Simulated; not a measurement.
Reactions of `C=C=CCN`.

Gas-phase electronic energies from the program, PBE0-D4/def2-TZVP geometries. CCSD(T)/CBS is the MP2 limit (def2-TZVPP, def2-QZVPP) plus CCSD(T) − MP2 in def2-TZVPP, frozen cores. This one scheme is used for every species, atoms too. For atomizations the MP2-based limit and the directly extrapolated one differ by several kJ/mol either way, and by 10 to 25 for some Ge, Se and Sn compounds, so smaller differences from it don't rank the levels. Functionals use def2-TZVPP. B3LYP here is the variant with VWN-RPA as its local correlation; programs differ in this. Open shells (•) are unrestricted, without spin–orbit coupling. Spin–orbit coupling would lower the free atoms: a little for C. One conformer a species, not always the lowest.

| reaction | MP2/CBS(def2) (kJ/mol) | B2PLYP (kJ/mol) | B3LYP-D4 (kJ/mol) | CCSD/CBS(def2) (kJ/mol) |
| --- | --- | --- | --- | --- |
| `C=C=CCN` → 4 C• + 7 H• + N• | 4942 | 4843 | 4902 | 4789 |
| `C=C=CCN` + H₂O → `C=C=CCO` + NH₃ | 16 | 7 | 6 | 12 |
| `C=C=CCN` → `C=C=C(C)N` | -23 | -23 | -25 | -19 |
| `C=C=CCN` → `C=NC(=C)C` | -61 | -60 | -60 | -57 |
| `C=C=CCN` → `CC1(C)C=N1` | -6 | 14 | 23 | 11 |
| `C=C=CCN` + NH₃ → `NCN` + `C=C=C` | 37 | 27 | 27 | 31 |
| `C=C=CCN` + NH₃ → `C=C=CN` + CH₃NH₂ | 43 | 33 | 30 | 40 |
| `C=C=CCN` → `C#CCNC` | 23 | 37 | 46 | 33 |
| `C=C=CCN` → `CC1CC1=N` | -9 | 0 | 4 | 0 |
| `C=C=CCN` + HCl → `C=C=CCCl` + NH₃ | -18 | -15 | -15 | -12 |

Question: Give the CCSD(T)/CBS values in the same order. (Estimate.)

Answer: The calculation gave: 4867, 12, -21, -60, 7, 32, 40, 34, 0, -14 kJ/mol.

Largest T1 diagnostic: 0.012, for `C=C=CN`.

Wall times of runs on species here (2 to 12 atoms): PBE0-D4/def2-TZVPP single point (15 runs), 0.2 to 4.5 s each; CCSD(T)/def2-QZVPP single point (4 runs), 0.95 s to 1.9 min each; MP2/def2-QZVPP single point (11 runs), 4.9 to 38 s each; CCSD(T)/def2-TZVPP single point (15 runs), 0.25 s to 3.7 min each. They ran on 2 to 4 threads of various AMD EPYC, Arm Neoverse and Intel Xeon processors (where recorded). Some hosts were shared, so the times are rough. The program was a development build.
